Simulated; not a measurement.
Results of PBE (plane waves, PAW) for zinc-blende BeTe.

A relaxed, unreconstructed slab of the (110) face has 16 atoms, two equal faces of 22.686 Å² each and an energy of -56586.4177 eV. A bulk cell of 4 atoms with the same orientation and in-plane k mesh has -14146.8920 eV. Energies are extrapolated to zero smearing.

Settings: plane-wave cutoff 500 eV, 6×8×1 k mesh (along the axes of the cell as run), gaussian smearing 0.02 eV, scalar-relativistic PAW data made under PBE.

Worked out: γ = (E_slab − N E_bulk per atom)/2A = [-56586.4177 − 16 × (-14146.8920/4)]/(2 × 22.686) = 0.0254 eV/Å². With 16.022 J/m² per eV/Å² this is 0.41 J/m², or 0.58 eV per surface cell and face.
